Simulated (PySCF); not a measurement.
**One shape, several levels: CHClFN (SMILES [H]/N=C(/F)Cl)**

We compute a comparison of 5 runs (HF/3-21G, HF/def2-TZVP, B3LYP/STO-3G, B3LYP/6-31G*, TPSS/def2-SVP) of CHClFN. Input form: a Python script.

The results are computed with PySCF 2.14.0.

**1. The system as given**

CHClFN: 5 atoms, total charge 0, spin state singlet. As SMILES, `[H]/N=C(/F)Cl`. The shape is that of a PBE0-D4/def2-TZVP optimisation.

Bond lengths: N1–C2 1.237 Å, C2–F3 1.314 Å, C2–Cl4 1.729 Å, N1–H5 1.013 Å. Angles: N1–C2–F3 121.4°, N1–C2–Cl4 128.7°, F3–C2–Cl4 110.0°, C2–N1–H5 112.7°.

**2. Energy and gradient at HF/3-21G (run 1)**

The input, run.py:

```python
import pyscf.grad
from pyscf import gto

molecule = gto.M(
    atom='''
N        0.321100       0.940500       0.274400
C        0.137900      -0.274600       0.128500
F        0.810300      -1.157400       0.832100
Cl      -0.953500      -1.081700      -0.943200
H       -0.266000       1.499600      -0.333300
''',
    max_memory=1860,
    basis='3-21g',
    charge=0,
    verbose=4,
)

mf = molecule.RHF()
mf.conv_tol = 1e-10
mf.kernel()
if not mf.converged:
    mf = mf.newton().run(mf.mo_coeff, mf.mo_occ)

e_final = mf.e_tot
print(f'total energy: {e_final:.8f} hartree')
grad = mf.Gradients().kernel()
mf.analyze()
```

On the command line:

```sh
$ OMP_NUM_THREADS=1 python run.py
```

The program printed:

```text
PySCF version 2.14.0

[... 64 lines left out ...]
total energy: -648.52758556 hartree
[... 17 lines left out ...]
DFT Exchange-Correlation Energy =      -49.676936002421428
[... 7 lines left out ...]
MO #6   energy= -8.01132661852484  occ= 2
[... 5 lines left out ...]
MO #12  energy= -0.868941114078012 occ= 2
[... 5 lines left out ...]
MO #18  energy= -0.519150385067845 occ= 2
[... 5 lines left out ...]
MO #24  energy= 0.429237349237932  occ= 0
[... 5 lines left out ...]
MO #30  energy= 0.927130374455988  occ= 0
[... 5 lines left out ...]
MO #36  energy= 1.53798908611676   occ= 0
[... 5 lines left out ...]
MO #42  energy= 4.04191944548531   occ= 0
[... 50 lines left out ...]
Dipole moment(X, Y, Z, Debye): -1.40816,  0.78431, -1.44000
```

Run time: 2 s. Hardware: 1 thread of Intel Xeon at 2.70GHz, shared host; peak memory 0.12 GiB.

**3. Energy and forces at HF/def2-TZVP (run 2)**

The input, calc.py:

```python
# N=C(F)Cl
import pyscf.grad
from pyscf import gto, scf

mol = gto.M(
    atom=[
    ('N', (0.321100, 0.940500, 0.274400)),
    ('C', (0.137900, -0.274600, 0.128500)),
    ('F', (0.810300, -1.157400, 0.832100)),
    ('Cl', (-0.953500, -1.081700, -0.943200)),
    ('H', (-0.266000, 1.499600, -0.333300)),
],
    max_memory=1860,
    verbose=4,
    basis='def2-tzvp',
    spin=0,
    charge=0,
)

mf = scf.RHF(mol)
mf.conv_tol = 1e-10
mf.kernel()
if not mf.converged:
    mf = mf.newton().run(mf.mo_coeff, mf.mo_occ)

etot = mf.e_tot
print('E = %.10f Eh' % etot)
grad = mf.Gradients().kernel()
mf.analyze()
```

On the command line:

```sh
$ OMP_NUM_THREADS=1 python calc.py
```

The program printed:

```text
PySCF version 2.14.0

[... 82 lines left out ...]
DFT Exchange-Correlation Energy =      -49.790588256893557
[... 18 lines left out ...]
MO #17  energy= -0.547796761755824 occ= 2
[... 16 lines left out ...]
MO #34  energy= 0.587034179587895  occ= 0
[... 16 lines left out ...]
MO #51  energy= 1.28068290749501   occ= 0
[... 16 lines left out ...]
MO #68  energy= 2.23922592386399   occ= 0
[... 16 lines left out ...]
MO #85  energy= 3.01780576246968   occ= 0
[... 16 lines left out ...]
MO #102 energy= 4.24223300473548   occ= 0
[... 16 lines left out ...]
MO #119 energy= 7.35083475035604   occ= 0
[... 16 lines left out ...]
MO #136 energy= 58.8795647641807   occ= 0
[... 144 lines left out ...]
Dipole moment(X, Y, Z, Debye): -1.40672,  0.20128, -1.42024
```

Wall time 23 s (1 thread of Intel Xeon at 2.70GHz, shared host); peak memory 0.45 GiB.

Runs 3 to 4 aren't shown in full; the table further down has their settings and results.

**4. Energy and gradient at TPSS/def2-SVP (run 5)**

The input, run.py:

```python
# N=C(F)Cl
from pyscf import gto, dft

mol = gto.Mole()
mol.atom = [
    ('N', (0.321100, 0.940500, 0.274400)),
    ('C', (0.137900, -0.274600, 0.128500)),
    ('F', (0.810300, -1.157400, 0.832100)),
    ('Cl', (-0.953500, -1.081700, -0.943200)),
    ('H', (-0.266000, 1.499600, -0.333300)),
]
mol.charge = 0
mol.verbose = 3
mol.max_memory = 1860
mol.spin = 0
mol.basis = 'def2-svp'
mol.build()

mf = dft.RKS(mol)
mf.xc = 'tpss'
mf.conv_tol = 1e-10
mf.grids.level = 5
mf.kernel()
if not mf.converged:
    mf = mf.newton().run(mf.mo_coeff, mf.mo_occ)

etot = mf.e_tot
print('Final energy', etot)
grad = mf.nuc_grad_method().kernel()
dip = mf.dip_moment()
pop, q = mf.mulliken_pop()
```

On the command line:

```sh
$ OMP_NUM_THREADS=1 python run.py
```

The program printed:

```text
converged SCF energy = -653.232867162039
Final energy -653.2328671620395
--------------- RKS gradients ---------------
         x                y                z
0 N    -0.0084683076    -0.0204146391    -0.0078749345
1 C     0.0003004977     0.0086551017     0.0000377982
2 F    -0.0074957999     0.0102757000    -0.0078515752
3 Cl     0.0104617086     0.0079187572     0.0102641401
4 H     0.0052067539    -0.0064320961     0.0054368390
----------------------------------------------
Dipole moment(X, Y, Z, Debye): -1.09185,  0.32490, -1.10765
 ** Mulliken pop  **
pop of  0 N 1s            1.98813
pop of  0 N 2s            1.03527
pop of  0 N 3s            0.47844
pop of  0 N 2px           0.79697
pop of  0 N 2py           0.78763
pop of  0 N 2pz           0.79524
pop of  0 N 3px           0.46942
pop of  0 N 3py           0.24267
pop of  0 N 3pz           0.46549
pop of  0 N 3dxy          0.00693
pop of  0 N 3dyz          0.00674
pop of  0 N 3dz^2         0.00281
pop of  0 N 3dxz          0.00344
pop of  0 N 3dx2-y2       0.00566
pop of  1 C 1s            1.98729
pop of  1 C 2s            0.94517
pop of  1 C 3s            0.13997
pop of  1 C 2px           0.62342
pop of  1 C 2py           0.73900
pop of  1 C 2pz           0.62177
pop of  1 C 3px           0.25566
pop of  1 C 3py           0.14659
pop of  1 C 3pz           0.25441
pop of  1 C 3dxy          0.03741
pop of  1 C 3dyz          0.03800
pop of  1 C 3dz^2         0.01540
pop of  1 C 3dxz          0.01285
pop of  1 C 3dx2-y2       0.02285
pop of  2 F 1s            1.99012
pop of  2 F 2s            1.14987
pop of  2 F 3s            0.76022
pop of  2 F 2px           1.12200
pop of  2 F 2py           1.10617
pop of  2 F 2pz           1.11570
pop of  2 F 3px           0.63191
pop of  2 F 3py           0.59949
pop of  2 F 3pz           0.62732
pop of  2 F 3dxy          0.00220
pop of  2 F 3dyz          0.00230
pop of  2 F 3dz^2         0.00134
pop of  2 F 3dxz          0.00157
pop of  2 F 3dx2-y2       0.00136
pop of  3 Cl 1s           1.99945
pop of  3 Cl 2s           1.98519
pop of  3 Cl 3s           1.26804
pop of  3 Cl 4s           0.70008
pop of  3 Cl 2px          1.97562
pop of  3 Cl 2py          1.97713
pop of  3 Cl 2pz          1.97571
pop of  3 Cl 3px          0.70168
pop of  3 Cl 3py          0.75516
pop of  3 Cl 3pz          0.70478
pop of  3 Cl 4px          0.97203
pop of  3 Cl 4py          1.06379
pop of  3 Cl 4pz          0.97816
pop of  3 Cl 3dxy         0.00805
pop of  3 Cl 3dyz         0.00787
pop of  3 Cl 3dz^2        0.00530
pop of  3 Cl 3dxz         0.01089
pop of  3 Cl 3dx2-y2      0.00430
pop of  4 H 1s            0.72784
pop of  4 H 2s            0.09758
pop of  4 H 2px           0.01414
pop of  4 H 2py           0.01657
pop of  4 H 2pz           0.01444
 ** Mulliken atomic charges  **
charge of    0N =     -0.08486
charge of    1C =      0.16020
charge of    2F =     -0.11157
charge of    3Cl =     -0.09322
charge of    4H =      0.12944
```

Run time: 21 s. Hardware: 1 thread of Intel Xeon at 2.70GHz, shared host; peak memory 0.67 GiB.

**5. The series**

| run | level | integration grid | energy (Eh) | dipole moment (D) | HOMO energy (eV) | LUMO energy (eV) | wall time |
| --- | --- | --- | --- | --- | --- | --- | --- |
| 1 | HF/3-21G | – | -648.527586 | 2.16 | -12.40 | 4.26 | 2 s |
| 2 | HF/def2-TZVP | – | -651.909633 | 2.01 | -12.34 | 3.95 | 23 s |
| 3 | B3LYP/STO-3G | 5 | -645.777677 | 0.48 | -6.23 | 2.18 | 7.2 s |
| 4 | B3LYP/6-31G* (spherical functions) | 5 | -653.463208 | 1.57 | -8.50 | -0.28 | 15 s |
| 5 | TPSS/def2-SVP | 5 | -653.232867 | 1.59 | -7.34 | -1.07 | 21 s |

**6. Summary of results**

```
                       quantity          value
            run 5: total energy  -653.23287 Eh
           run 5: dipole moment         1.59 D
             run 5: HOMO energy       -7.34 eV
             run 5: LUMO energy       -1.07 eV
           run 5: HOMO–LUMO gap        6.27 eV
run 5: largest force on an atom     1.206 eV/Å
```

What this shows: The dipole moment (its size) runs from 0.48 D (B3LYP/STO-3G) to 2.16 D (HF/3-21G). The two ends differ in method and basis. The HOMO–LUMO gap runs from 6.27 eV (TPSS/def2-SVP) to 16.66 eV (HF/3-21G). Totals of different functionals can't be ranked against each other. In run 3 the basis is minimal, so the values are rough. All runs together took 68 s, the longest 23 s.
